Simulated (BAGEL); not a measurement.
# C4H8S2 (1,3-dithiane): HF/STO-3G (density fitting with cc-pvqz-jkfit)

What is the vertical singlet–triplet gap of C4H8S2 (1,3-dithiane) at HF/STO-3G (density fitting with cc-pvqz-jkfit)? 

Program for the calculation: BAGEL 1.2.2.

### 1 Starting point

C4H8S2: 14 atoms, total charge 0, spin state singlet. SMILES: `C1CSCSC1`. The coordinates come from a PBE0-D4/def2-TZVP relaxation. The six-membered ring is boat-like, not the chair, which as a rule lies lower.

Bond lengths: C1–C2 1.526 Å, C2–S3 1.804 Å, S3–C4 1.813 Å, C4–S5 1.812 Å, C1–C6 1.526 Å, S5–C6 1.804 Å, C1–H7 1.095 Å, C1–H8 1.095 Å, C2–H9 1.091 Å, C2–H10 1.091 Å, C4–H11 1.091 Å, C4–H12 1.091 Å, C6–H13 1.091 Å, C6–H14 1.091 Å. Some angles: C1–C2–S3 112.3°, C2–C1–C6 113.1°, C2–S3–C4 99.3°, S3–C4–S5 115.0°, C4–S5–C6 99.3°, C1–C6–S5 112.3°, C1–C2–H9 111.3°, C1–C2–H10 111.2°, S3–C2–H9 106.0°, S3–C2–H10 108.3°.

### 2 The energy at HF/STO-3G (density fitting with cc-pvqz-jkfit)

hf.json reads:

```json
{ "bagel" : [

{
  "title" : "molecule",
  "basis" : "sto-3g",
  "df_basis" : "cc-pvqz-jkfit",
  "angstrom" : true,
  "geometry" : [
    { "atom" : "C", "xyz" : [       0.200700,       1.300440,       0.332340 ] },
    { "atom" : "C", "xyz" : [      -0.573850,       0.859700,      -0.905910 ] },
    { "atom" : "S", "xyz" : [       0.162040,      -0.585950,      -1.695790 ] },
    { "atom" : "C", "xyz" : [      -0.284080,      -1.847070,      -0.472420 ] },
    { "atom" : "S", "xyz" : [      -0.446170,      -1.239960,       1.227590 ] },
    { "atom" : "C", "xyz" : [       0.725270,       0.130620,       1.159440 ] },
    { "atom" : "H", "xyz" : [      -0.457220,       1.922660,       0.947630 ] },
    { "atom" : "H", "xyz" : [       1.051620,       1.921570,       0.034450 ] },
    { "atom" : "H", "xyz" : [      -0.586050,       1.643760,      -1.664650 ] },
    { "atom" : "H", "xyz" : [      -1.610780,       0.626060,      -0.660090 ] },
    { "atom" : "H", "xyz" : [       0.491120,      -2.613000,      -0.533970 ] },
    { "atom" : "H", "xyz" : [      -1.244620,      -2.301280,      -0.722250 ] },
    { "atom" : "H", "xyz" : [       0.903460,       0.426390,       2.194490 ] },
    { "atom" : "H", "xyz" : [       1.668560,      -0.243920,       0.759150 ] }
  ]
},

{ "title" : "hf" },

{ "title" : "print", "file" : "orbitals.molden", "orbitals" : true }

]}
```

Launch:

```bash
$ BAGEL_NUM_THREADS=1 BAGEL hf.json > hf.out
```

Log:

```text
* using 1 threads per process

  ===============================================================
  ===============================================================

  *** Geometry ***

  { "atom" : "C", "xyz" : [      0.379268,      2.457475,      0.628032 ] },
  { "atom" : "C", "xyz" : [     -1.084419,      1.624598,     -1.711922 ] },
  { "atom" : "S", "xyz" : [      0.306211,     -1.107285,     -3.204579 ] },
  { "atom" : "C", "xyz" : [     -0.536833,     -3.490456,     -0.892744 ] },
  { "atom" : "S", "xyz" : [     -0.843139,     -2.343185,      2.319809 ] },
  { "atom" : "C", "xyz" : [      1.370562,      0.246836,      2.191024 ] },
  { "atom" : "H", "xyz" : [     -0.864021,      3.633301,      1.790761 ] },
  { "atom" : "H", "xyz" : [      1.987274,      3.631241,      0.065101 ] },
  { "atom" : "H", "xyz" : [     -1.107474,      3.106256,     -3.145733 ] },
  { "atom" : "H", "xyz" : [     -3.043933,      1.183082,     -1.247389 ] },
  { "atom" : "H", "xyz" : [      0.928082,     -4.937854,     -1.009057 ] },
  { "atom" : "H", "xyz" : [     -2.351991,     -4.348789,     -1.364855 ] },
  { "atom" : "H", "xyz" : [      1.707292,      0.805760,      4.146985 ] },
  { "atom" : "H", "xyz" : [      3.153121,     -0.460942,      1.434586 ] },

  Number of auxiliary basis functions:     1128

  Since a DF basis is specified, we compute 2- and 3-index integrals:
    o Being stored without compression. Storage requirement is 0.019 GB

  Number of basis functions:       46
  Number of electrons      :       64

    * METHOD: MOLECULE                             1.75

  *** RHF ***

  === Nuclear Repulsion ===
   382.4665634412

      * DIIS with orbital gradients will be used.

  === RHF iteration (sto-3g) ===
      0       -940.57283254          0.01039824           0.19
      1       -940.65543361          0.00350656           0.18
      2       -940.66365236          0.00065545           0.18
      3       -940.66414892          0.00008367           0.19
      4       -940.66415484          0.00001714           0.19
      5       -940.66415527          0.00000375           0.19
      6       -940.66415529          0.00000092           0.19
      7       -940.66415530          0.00000029           0.19
      8       -940.66415530          0.00000008           0.18
      9       -940.66415530          0.00000002           0.18
     10       -940.66415530          0.00000001           0.18
    * SCF iteration converged.

    * Permanent dipole moment:
           (   -0.039342,    -0.251591,    -0.065225) a.u.

    * METHOD: HF                                   2.37

    * METHOD: PRINT                                0.01

  ===============================================================
```

Run time: 4.5 s. Hardware: 1 thread of Arm Neoverse V1, shared host; peak memory 0.16 GiB.

### 3 The triplet

input.json reads:

```json
{ "bagel": [

{
  "title": "molecule",
  "basis": "sto-3g",
  "df_basis": "cc-pvqz-jkfit",
  "angstrom": true,
  "geometry": [
    { "atom": "C", "xyz": [    0.200700,    1.300440,    0.332340 ] },
    { "atom": "C", "xyz": [   -0.573850,    0.859700,   -0.905910 ] },
    { "atom": "S", "xyz": [    0.162040,   -0.585950,   -1.695790 ] },
    { "atom": "C", "xyz": [   -0.284080,   -1.847070,   -0.472420 ] },
    { "atom": "S", "xyz": [   -0.446170,   -1.239960,    1.227590 ] },
    { "atom": "C", "xyz": [    0.725270,    0.130620,    1.159440 ] },
    { "atom": "H", "xyz": [   -0.457220,    1.922660,    0.947630 ] },
    { "atom": "H", "xyz": [    1.051620,    1.921570,    0.034450 ] },
    { "atom": "H", "xyz": [   -0.586050,    1.643760,   -1.664650 ] },
    { "atom": "H", "xyz": [   -1.610780,    0.626060,   -0.660090 ] },
    { "atom": "H", "xyz": [    0.491120,   -2.613000,   -0.533970 ] },
    { "atom": "H", "xyz": [   -1.244620,   -2.301280,   -0.722250 ] },
    { "atom": "H", "xyz": [    0.903460,    0.426390,    2.194490 ] },
    { "atom": "H", "xyz": [    1.668560,   -0.243920,    0.759150 ] }
  ]
},
{ "title": "uhf", "charge": 0, "nopen": 2 },
{ "title": "print", "file": "orbitals.molden", "orbitals": true }

]}
```

Launch:

```bash
$ BAGEL_NUM_THREADS=1 BAGEL input.json > input.out
```

Log:

```text
* using 1 threads per process

  ===============================================================
  ===============================================================

  *** Geometry ***

  { "atom" : "C", "xyz" : [      0.379268,      2.457475,      0.628032 ] },
  { "atom" : "C", "xyz" : [     -1.084419,      1.624598,     -1.711922 ] },
  { "atom" : "S", "xyz" : [      0.306211,     -1.107285,     -3.204579 ] },
  { "atom" : "C", "xyz" : [     -0.536833,     -3.490456,     -0.892744 ] },
  { "atom" : "S", "xyz" : [     -0.843139,     -2.343185,      2.319809 ] },
  { "atom" : "C", "xyz" : [      1.370562,      0.246836,      2.191024 ] },
  { "atom" : "H", "xyz" : [     -0.864021,      3.633301,      1.790761 ] },
  { "atom" : "H", "xyz" : [      1.987274,      3.631241,      0.065101 ] },
  { "atom" : "H", "xyz" : [     -1.107474,      3.106256,     -3.145733 ] },
  { "atom" : "H", "xyz" : [     -3.043933,      1.183082,     -1.247389 ] },
  { "atom" : "H", "xyz" : [      0.928082,     -4.937854,     -1.009057 ] },
  { "atom" : "H", "xyz" : [     -2.351991,     -4.348789,     -1.364855 ] },
  { "atom" : "H", "xyz" : [      1.707292,      0.805760,      4.146985 ] },
  { "atom" : "H", "xyz" : [      3.153121,     -0.460942,      1.434586 ] },

  Number of auxiliary basis functions:     1128

  Since a DF basis is specified, we compute 2- and 3-index integrals:
    o Being stored without compression. Storage requirement is 0.019 GB

  Number of basis functions:       46
  Number of electrons      :       64

    * METHOD: MOLECULE                             1.70

  *** Open-shell HF ***

  === Nuclear Repulsion ===
   382.4665634412

      * DIIS with orbital gradients will be used.

  === UHF iteration (sto-3g) ===
      0       -940.27210042          0.01533949           0.36
      1       -940.34045445          0.00490732           0.37
      2       -940.34980061          0.00162904           0.36
      3       -940.35244920          0.00088174           0.36
      4       -940.35455930          0.00048214           0.37
      5       -940.35580529          0.00015215           0.37
      6       -940.35594943          0.00009619           0.36
      7       -940.35599234          0.00011276           0.36
      8       -940.35597641          0.00009232           0.34
      9       -940.35596363          0.00003748           0.35
     10       -940.35596953          0.00002401           0.37
     11       -940.35597222          0.00001171           0.37
     12       -940.35597261          0.00000504           0.37
     13       -940.35597277          0.00000278           0.36
     14       -940.35597286          0.00000207           0.35
     15       -940.35597288          0.00000225           0.35
     16       -940.35597287          0.00000189           0.35
     17       -940.35597287          0.00000134           0.37
     18       -940.35597288          0.00000062           0.37
     19       -940.35597288          0.00000027           0.36
     20       -940.35597288          0.00000012           0.36
     21       -940.35597288          0.00000006           0.36
     22       -940.35597288          0.00000002           0.36
     23       -940.35597288          0.00000002           0.35
     24       -940.35597288          0.00000001           0.35
     25       -940.35597288          0.00000001           0.35
     26       -940.35597289          0.00000001           0.35
     27       -940.35597288          0.00000000           0.36
    * SCF iteration converged.

    * S^2 (UHF) is 2.0212

    * Permanent dipole moment:
           (   -0.034015,    -0.216674,    -0.057561) a.u.

    * METHOD: UHF                                 10.38

    * METHOD: PRINT                                0.01

  ===============================================================
```

It took 12 s on 1 thread of Arm Neoverse V1, shared host; peak memory 0.16 GiB.

### 4 What came out

At HF/STO-3G (density fitting with cc-pvqz-jkfit):

```
                                        quantity          value
                           singlet: total energy  -940.66416 Eh
                          singlet: dipole moment         0.67 D
                            singlet: HOMO energy       -6.42 eV
                            singlet: LUMO energy       11.15 eV
                          singlet: HOMO–LUMO gap       17.57 eV
                           triplet: total energy  -940.35597 Eh
                          triplet: dipole moment         0.58 D
                                   triplet: ⟨S²⟩          2.021
vertical energy of the triplet above the singlet       8.386 eV
```

**Reading.** At this shape the triplet lies 8.39 eV (193 kcal/mol) above the singlet. In a minimal basis such a difference can be off by several eV, whatever the method.
